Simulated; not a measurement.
The input, for the program:

```yaml
crystal:
  periodic: [false, false, false]
  atoms:
    - {symbol: Ge, position_ang: [0.000000, 0.000000, 0.591651]}
    - {symbol: C, position_ang: [0.000000, 0.000000, -2.977349]}
    - {symbol: H, position_ang: [0.000000, 0.908852, -3.580319]}
    - {symbol: H, position_ang: [0.000000, -0.908852, -3.580319]}
basis:
  gaussian: {orbitals: cc-pVTZ}
magnetization: {spin_polarized: true, initial_magnetization: 2}
hamiltonian: {xc: {name: B2PLYP}}
correlation: {electrons: outside_noble_gas}
```

```sh
$ dft run in.yaml --threads 2 --pin off --events-out ev --progress --plain --max-ram 16896MiB --backend cuda --devices 0, --max-vram 18GiB
```

The program prints:

```
607 factors; integrals over basis functions are off by at most 7.3e-4 eV
mean field evaluation 1: about -57561.7646 eV, gradient 2.7e1 eV
mean field evaluation 2: about -57561.7862 eV, gradient 2.7e1 eV
mean field evaluation 4: about -57564.8136 eV, gradient 1.4e1 eV
mean field evaluation 8: about -57568.0277 eV, gradient 2.0e0 eV
mean field evaluation 16: about -57568.6783 eV, gradient 1.0e-1 eV
mean field evaluation 32: about -57568.3827 eV, gradient 2.8e-1 eV
mean field evaluation 64: about -57565.7898 eV, gradient 1.4e1 eV
mean field evaluation 96: about -57568.2940 eV, gradient 1.3e-6 eV
mean field evaluation 128: about -57568.5863 eV, gradient 3.0e0 eV
mean field evaluation 160: about -57568.6643 eV, gradient 3.6e-1 eV
mean field evaluation 192: about -57568.6608 eV, gradient 1.6e-1 eV
mean field evaluation 224: about -57535.2320 eV, gradient 2.7e1 eV
mean field -57568.72470664 eV, -2115.6116114859 hartree, gradient 4.9e-6 eV, S^2 2.675850; 16 other end points of the search recorded, 0 dependent functions left out
15 core orbitals not correlated: weight in the atoms' cores, before any rotation towards them, 1.000 or more for the frozen orbitals, at most 0.000 for the correlated occupied ones
reference -57568.72483705 eV, -2115.6116162783 hartree; 6, 4 occupied and 80, 82 virtual orbitals, 607 factors
second order -5.91750157 eV of doubles, -0.00000000 eV of singles
Total energy: -57570.32256247 eV, -2115.6703316046 hartree
```

Ran on 2 threads of AMD EPYC 7R13 with a shared H100 80 GB, shared host: 7.5 s wall, 0.76 GiB peak host memory.
